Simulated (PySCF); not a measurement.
# UCISD/STO-3G run of [BNH4]− (SMILES [BH2-]N)

Aim: the vertical doublet–quartet gap of [BNH4]− at UCISD/STO-3G, from 2 runs. 

Program for the calculation: PySCF 2.14.0.

7 further runs of the same task are left out: 7 set aside as unsound or not needed.

## 1. The structure to begin with

The species is [BNH4]− (6 atoms), meant as a doublet with charge -1. As SMILES, `[BH2-]N`. Geometry: relaxed at GFN2-xTB.

Bond lengths: B1–N2 1.573 Å, B1–H3 1.274 Å, B1–H4 1.250 Å, N2–H5 1.029 Å, N2–H6 1.021 Å. Angles: B1–N2–H5 111.6°, B1–N2–H6 108.4°, N2–B1–H3 113.0°, N2–B1–H4 110.8°, H5–N2–H6 104.9°, H3–B1–H4 110.4°.

## 2. The energy at UCISD/STO-3G

File geometry.xyz:

```xyz
6
BH4N
B     -0.409200    -0.684370     0.181230
N     -0.175110     0.868880     0.098520
H      0.620240    -1.323070     0.573900
H     -0.807710    -1.131940    -0.915350
H      0.296220     1.134010    -0.776380
H      0.475560     1.136490     0.838070
```

File calc.py:

```python
# [BH2-]N
from pyscf import gto, ci

mol = gto.M(
    atom='geometry.xyz',
    charge=-1,
    basis='sto-3g',
    verbose=3,
    max_memory=1860,
    spin=1,
)

calc0 = mol.UHF()
calc0.conv_tol = 1e-10
calc0.kernel()
if not calc0.converged:
    calc0 = calc0.newton().run(calc0.mo_coeff, calc0.mo_occ)

cisd = ci.CISD(calc0, frozen=2)
cisd.kernel()
energy = cisd.e_tot
print('E(%s) = %.9f' % ('CISD', energy))
```

Run with:

```console
OMP_NUM_THREADS=1 python calc.py
```

Log:

```text
converged SCF energy = -80.2093086721221  <S^2> = 0.7561477  2S+1 = 2.0061383
E(UCISD) = -80.30924984324962  E_corr = -0.0999411711275232
E(CISD) = -80.309249843
```

It took 0.87 s on 1 thread of Arm Neoverse V1, shared host; peak memory 0.12 GiB.

## 3. The quartet

File input.py:

```python
from pyscf import gto, ci

mol = gto.Mole()
mol.atom = '''
B       -0.409200      -0.684370       0.181230
N       -0.175110       0.868880       0.098520
H        0.620240      -1.323070       0.573900
H       -0.807710      -1.131940      -0.915350
H        0.296220       1.134010      -0.776380
H        0.475560       1.136490       0.838070
'''
mol.basis = 'sto-3g'
mol.charge = -1
mol.max_memory = 1860
mol.verbose = 3
mol.spin = 3
mol.build()

calc0 = mol.UHF()
calc0.conv_tol = 1e-10
calc0.kernel()
if not calc0.converged:
    calc0 = calc0.newton().run(calc0.mo_coeff, calc0.mo_occ)

cisd = ci.CISD(calc0, frozen=2)
cisd.kernel()
e_final = cisd.e_tot
print('Final energy', e_final)
```

Run with:

```console
OMP_NUM_THREADS=1 python input.py
```

Log:

```text
WARN: HOMO 0.483276681037808 >= LUMO -0.225840830326254

WARN: HOMO 0.538890966929262 >= LUMO 0.493097239715718

WARN: HOMO 0.461188522461777 >= LUMO 0.461394913266747

converged SCF energy = -79.786885276881  <S^2> = 3.7586824  2S+1 = 4.0043389
E(UCISD) = -79.87730228175002  E_corr = -0.0904170048690585
Final energy -79.87730228175002
```

Wall time 1.1 s (1 thread of Arm Neoverse V1, shared host); peak memory 0.12 GiB.

## 4. What came out

At UCISD/STO-3G, 2 core orbitals frozen:

| quantity | value |
| --- | --- |
| doublet: total energy | -80.30925 Eh |
| doublet: HOMO energy (Hartree–Fock orbitals) (highest over α and β) | 3.27 eV |
| doublet: LUMO energy (Hartree–Fock orbitals) (lowest over α and β) | 19.36 eV |
| doublet: correlation energy (2 core orbitals frozen) | -99.9 mEh |
| doublet: ⟨S²⟩ of the reference determinant | 0.756 |
| quartet: total energy | -79.87730 Eh |
| quartet: HOMO energy (Hartree–Fock orbitals) (highest over α and β) | 11.89 eV |
| quartet: LUMO energy (Hartree–Fock orbitals) (lowest over α and β) | 14.23 eV |
| quartet: correlation energy (2 core orbitals frozen) | -90.4 mEh |
| quartet: ⟨S²⟩ of the reference determinant | 3.759 |
| vertical energy of the quartet above the doublet | 11.754 eV |

At this shape the quartet lies 11.75 eV (271 kcal/mol) above the doublet. For an anion a state so high probably lies above electron detachment. In a minimal basis such a difference can be off by several eV, whatever the method. The HOMO (doublet) lies at positive energy, 3.27 eV: the electron is unbound at this level or held by a compact basis; values depend on the basis. The HOMO (quartet) lies at positive energy, 11.89 eV: the electron is unbound at this level or held by a compact basis; values depend on the basis.
